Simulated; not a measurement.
# Antifluorite Mg2Ge

Computed with r²SCAN (PAW).

Settings: plane-wave cutoff 600 eV, 10×10×10 k mesh, scalar-relativistic PAW data made under PBE.

Cell: relaxed at this level.

- elastic constant C11: 124 GPa
- elastic constant C12: 21.5 GPa
- elastic constant C44: 48.4 GPa
- Voigt–Reuss–Hill bulk modulus: 55.7 GPa
- Voigt–Reuss–Hill shear modulus (Hill average): 49.6 GPa
- Young modulus: 115 GPa
- Poisson ratio: 0.157

Elastic constants are with the ions relaxed.

Static lattice: no zero-point or thermal effects.

The result took very roughly 5 core-minutes.
